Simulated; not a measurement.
# C5H4: ladder of methods at one geometry in Python

How do the methods compare on C5H4, in result and in cost? The task is a ladder of methods at one geometry, for C5H4. SMILES: C#CCC#C.

All numbers are computed with the Python package of the program. The levels of theory stand in the script.

## Step 1: The system

Bond lengths: C1–C2 1.201 Å, C2–C3 1.471 Å, C3–C4 1.471 Å, C4–C5 1.201 Å, C1–H6 1.066 Å, C3–H7 1.096 Å, C3–H8 1.096 Å, C5–H9 1.066 Å. Angles: C1–C2–C3 179.8°, C2–C1–H6 179.7°, C2–C3–C4 113.2°, C2–C3–H7 109.2°, C2–C3–H8 109.2°, C4–C3–H7 109.2°, C4–C3–H8 109.2°, H7–C3–H8 106.5°, C3–C4–C5 179.8°, C4–C5–H9 179.7°.

No structure file is read: the coordinates are typed or built in the script.

## Step 2: Script

The input, run_methods.py:

```python
'''One geometry of C5H4, method by method.'''

from pathlib import Path
import warnings

import dft
import numpy as np

GEOMETRY = '''
C    -2.18730   -0.78720    0.07450
C    -1.22480   -0.06870    0.05500
C    -0.04930    0.81490    0.03140
C     1.22390    0.08360   -0.05440
C     2.26580   -0.51030   -0.12460
H    -3.03810   -1.42880    0.09150
H    -0.13000    1.50050   -0.82020
H    -0.04770    1.43780    0.93350
H     3.18740   -1.04170   -0.18680
'''

warnings.simplefilter('ignore', dft.DeckWarning)

system = dft.Crystal.molecule()
for line in GEOMETRY.strip().splitlines():
    symbol, *xyz = line.split()
    system = system.atom(symbol, [float(v) for v in xyz])

calculation = system.calculation().basis(gaussian='def2-SVP')

print('functional    E (Ha)        dipole (D)   HOMO (eV)  LUMO (eV)')
for name in ['b3lyp', 'pbe', 'lda', 'hf', 'blyp', 'lc_wpbe']:
    data = calculation.functional(name).forces().orbitals().run(threads=1, backend='cpu', runs_dir='runs').report
    lines = Path(data['orbitals_path']).read_text().splitlines()
    field_of = lambda key: [line.split('=')[1].strip() for line in lines if line.startswith(key)]
    orbitals = [(27.211386 * float(e), s, float(n)) for e, s, n in zip(field_of('Ene='), field_of('Spin='), field_of('Occup='))]
    homo = max(e for e, _, n in orbitals if n > 0.5)
    lumo = min(e for e, _, n in orbitals if n < 0.5)
    dipole = 4.803205 * np.linalg.norm(data['charge_distribution']['dipole_moment_e_ang'])
    print(f'{name:10s} {data["free_energy_ev"] / 27.211386246:14.6f} {dipole:9.3f} {homo:11.3f} {lumo:10.3f}')
```

## Step 3: Launch

Command:

```console
$ python run_methods.py
```

The log of the run:

```text
functional    E (Ha)        dipole (D)   HOMO (eV)  LUMO (eV)
b3lyp         -192.647205     0.523      -7.427      0.641
pbe           -192.385104     0.552      -6.443     -0.194
lda           -190.834393     0.588      -6.568     -0.394
hf            -191.387247     0.462     -10.506      4.669
blyp          -192.561937     0.542      -6.240     -0.009
lc_wpbe       -192.495532     0.513     -10.509      3.236
```

Run time: 6.9 s. Hardware: 1 thread of Intel Xeon 6975P-C (Granite Rapids), shared host; peak memory 0.23 GiB.

Lines on the test bed's own set-up are left out of the output.

## Step 4: Run by run

From the records of these 6 runs:

| run | functional | energy (eV) | SCF cycles | CPU time (s) |
| --- | --- | --- | --- | --- |
| 1 | b3lyp | -5242.1975 | 17 | 1.6 |
| 2 | pbe | -5235.0654 | 15 | 0.94 |
| 3 | lda | -5192.8684 | 17 | 0.66 |
| 4 | hf | -5207.9123 | 12 | 0.76 |
| 5 | blyp | -5239.8772 | 15 | 1.1 |
| 6 | lc_wpbe | -5238.0703 | 17 | 1.4 |

Totals under unlike functionals or potentials can't be compared directly.

The fields below are those of run 1.

## Step 5: Orbitals and fields

The fields below are evaluated on a grid from the run's orbitals.

Frontier orbitals at B3LYP/def2-SVP, with the share of their density that lies nearest to each atom:

| orbital | energy (eV) | lies on |
| --- | --- | --- |
| HOMO | -7.43 | C1, C5 about 23 % each; C2, C4 about 18 % each |
| LUMO | 0.64 | 4 C atoms about 18 % each; 4 H atoms about 6 % each |

ELF in a plane through or near 7 of the atoms.

Ten even steps from ' ' (0.00) to '@' (1.00):
```
                                                        
                                                        
                                                        
                                                        
                          ....                          
                        ::====::                        
              ..::::....==****--....::::..              
            --====++++++++::--++++++++====--            
          ::==++####****@@====@@##**####++==::          
          ::++**%%%%--==%%####%%++++%%%%**++::          
        ..--****++%%==++**++++##--==%%++****--..        
      ..++%%@@##++++%%##**::..****%%::****@@%%++..      
      ==@@@@@@@@====%%##++    ++##%%--==@@@@@@@@==      
      ++@@@@@@@@%%****++--    --++****%%@@@@@@@@++      
      --@@@@@@@@**==++==..    ..==++==**@@@@@@@@--      
        ==##**==....::..        ..::....==####==        
                                                        
                                                        
                                                        
                                                        
```
The map spans 11.4 Å across and 8.1 Å up, centred on the molecule. Atoms in the plane (x, y in Å): C1 (2.2, -0.7), C2 (1.2, 0.0), C3 (0.0, 0.8), C4 (-1.2, 0.0), C5 (-2.2, -0.7), H6 (3.1, -1.2), H9 (-3.1, -1.2).

On the surface of density 0.002 e/bohr³ the electrostatic potential runs from -0.90 V near C1 to 1.32 V near H6.

## Step 6: Outcome

```
                                        quantity    value
                                   runs compared        6
HOMO-LUMO gap of the mean field (B3LYP/def2-SVP)  8.07 eV
```

What this shows: All 6 runs converged (12 to 17 cycles). Notes:
- The geometry is a force-field or estimated start, not a minimum of this method, and the basis set is short of its limit. A lower total doesn't mark the better method: functionals have no common bound, and MP2 and coupled cluster aren't variational.
- b3lyp holds the VWN-RPA fit, as in Gaussian; the form of ORCA and Turbomole is b3lyp5.
- Levels such as HOMO and LUMO are orbital energies: with these approximate functionals they aren't the ionisation energy and electron affinity, and their gap isn't the fundamental gap.
